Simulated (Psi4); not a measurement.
# SiF2 (SMILES F[Si]F) at B3LYP/cc-pVQZ-F12 (density fitting, sweep point 3)

What is the energy change on altering one bond length of SiF2 at B3LYP/cc-pVQZ-F12 (density fitting, sweep point 3)? 

The calculation is run with Psi4 1.11.

### Step 1. Starting point

SiF2: 3 atoms, total charge 0, spin state singlet. As SMILES, `F[Si]F`. Geometry: relaxed at GFN2-xTB.

Bond lengths: Si1–F2 1.617 Å, Si1–F3 1.616 Å. Angles: F2–Si1–F3 92.6°.

### Step 2. A single-point energy at B3LYP/cc-pVQZ-F12 (density fitting, sweep point 3)

job.in reads:

```
memory 1600 MB

molecule mol {
  Si     0.004220    -0.007680    -0.744810
  F      1.165930    -0.017340     0.380560
  F     -1.170150     0.025020     0.364240
  symmetry c1
}

set basis cc-pVQZ-F12
set puream true
set scf_type df
set dft_radial_points 99
set dft_spherical_points 590

result, w = energy("b3lyp", return_wfn=True)
```

Command:

```console
$ psi4 -n 1 job.in job.out
```

job.out, cut to the lines that bear on the results:

```text
[...]
  Running in c1 symmetry.
[...]
  Nuclear repulsion =  100.838229127014060
[...]
  Multiplicity = 1
[...]
  Nalpha       = 16
  Nbeta        = 16
[...]
    Number of basis functions: 270
[...]
   @DF-RKS iter   1:  -489.29737727440778   -4.73475e-01   2.47392e-03 DIIS/ADIIS
[...]
   @DF-RKS iter   8:  -489.41946253243543   -6.56960e-08   1.90893e-07 DIIS
[...]
    Orbital Energies [Eh]
    ---------------------
    Doubly Occupied:
       1A    -66.185038     2A    -24.682805     3A    -24.682355
       4A     -5.348216     5A     -3.709337     6A     -3.706210
       7A     -3.702505     8A     -1.212725     9A     -1.184957
      10A     -0.569112    11A     -0.498596    12A     -0.476608
      13A     -0.472233    14A     -0.438955    15A     -0.416206
      16A     -0.311354
[...]
  @DF-RKS Final Energy:  -489.41946253243543
   => Energetics <=
    Nuclear Repulsion Energy =            100.8382291270140598
    One-Electron Energy =                -881.1456671958621882
    Two-Electron Energy =                 324.7087345884238516
    DFT Exchange-Correlation Energy =     -33.8207590520111694
    Empirical Dispersion Energy =           0.0000000000000000
    VV10 Nonlocal Energy =                  0.0000000000000000
    Total Energy =                       -489.4194625324354320
[...]
 Multipole Moments:
 ------------------------------------------------------------------------------------
     Multipole            Electronic (a.u.)      Nuclear  (a.u.)        Total (a.u.)
 ------------------------------------------------------------------------------------
 L = 1.  Multiply by 2.5417464519 to convert [e a0] to [Debye]
 Dipole X            :          0.0041235           -0.0053135           -0.0011901
 Dipole Y            :          0.2364195           -0.9079333           -0.6715138
 Dipole Z            :          0.0000000            0.0000000            0.0000000
 Magnitude           :                                                    0.6715148
[...]
```

Wall time 14 s (1 thread of AMD EPYC 9R45 (Zen 5), shared host); peak memory 1.2 GiB.

### Step 3. The distorted shape at the same level

job.inp reads:

```
memory 1600 mb

molecule {
  0 1
  Si     0.239068    -0.014219    -0.966595
  F      1.400778    -0.023879     0.158775
  F     -1.170150     0.025020     0.364240
  symmetry c1
}

set {
  basis cc-pVQZ-F12
  puream true
  scf_type df
  dft_radial_points 99
  dft_spherical_points 590
}

result = energy('b3lyp')
print_variables()
```

Command:

```console
$ psi4 -i job.inp -o job.out -n 1
```

job.out, cut to the lines that bear on the results:

```text
[...]
  Running in c1 symmetry.
[...]
  Nuclear repulsion =   92.231944164622689
[...]
  Multiplicity = 1
[...]
  Nalpha       = 16
  Nbeta        = 16
[...]
    Number of basis functions: 270
[...]
   @DF-RKS iter   1:  -489.24260238056326   -6.10936e-01   2.58617e-03 ADIIS/DIIS
[...]
   @DF-RKS iter   8:  -489.38751282845953   -6.36174e-08   5.50505e-07 DIIS
[...]
    Orbital Energies [Eh]
    ---------------------
    Doubly Occupied:
       1A    -66.222584     2A    -24.706781     3A    -24.629481
       4A     -5.381333     5A     -3.742365     6A     -3.739133
       7A     -3.735983     8A     -1.220048     9A     -1.105388
      10A     -0.569289    11A     -0.479114    12A     -0.476826
      13A     -0.442350    14A     -0.377192    15A     -0.370861
      16A     -0.331582
[...]
  @DF-RKS Final Energy:  -489.38751282845953
   => Energetics <=
    Nuclear Repulsion Energy =             92.2319441646226892
    One-Electron Energy =                -864.0531515403140475
    Two-Electron Energy =                 316.1793575832279544
    DFT Exchange-Correlation Energy =     -33.7456630359962162
    Empirical Dispersion Energy =           0.0000000000000000
    VV10 Nonlocal Energy =                  0.0000000000000000
    Total Energy =                       -489.3875128284595348
[...]
 Multipole Moments:
 ------------------------------------------------------------------------------------
     Multipole            Electronic (a.u.)      Nuclear  (a.u.)        Total (a.u.)
 ------------------------------------------------------------------------------------
 L = 1.  Multiply by 2.5417464519 to convert [e a0] to [Debye]
 Dipole X            :         -0.4721447           -0.1007691           -0.5729139
 Dipole Y            :         -0.1616776           -0.9980533           -1.1597309
 Dipole Z            :          0.0000000           -0.0000000            0.0000000
 Magnitude           :                                                    1.2935247
[...]
```

It took 13 s on 1 thread of AMD EPYC 9R45 (Zen 5), shared host; peak memory 1.2 GiB.

### Step 4. Results

At B3LYP/cc-pVQZ-F12 (density fitting, sweep point 3):

```
                                                          quantity          value
                                         first shape: total energy  -489.41946 Eh
                                        first shape: dipole moment         1.71 D
                                          first shape: HOMO energy       -8.47 eV
                                          first shape: LUMO energy       -2.57 eV
                                        first shape: HOMO–LUMO gap        5.90 eV
                                     distorted shape: total energy  -489.38751 Eh
                                    distorted shape: dipole moment         3.29 D
                                      distorted shape: HOMO energy       -9.02 eV
                                      distorted shape: LUMO energy       -3.26 eV
                                    distorted shape: HOMO–LUMO gap        5.77 eV
energy change with the Si1–F3 bond stretched from 1.616 to 1.939 Å       0.869 eV
```

What this shows: With the Si1–F3 bond stretched from 1.616 to 1.939 Å the energy rises by 0.87 eV (20.0 kcal/mol). The first shape isn't relaxed at this level, so the change isn't measured from a minimum.
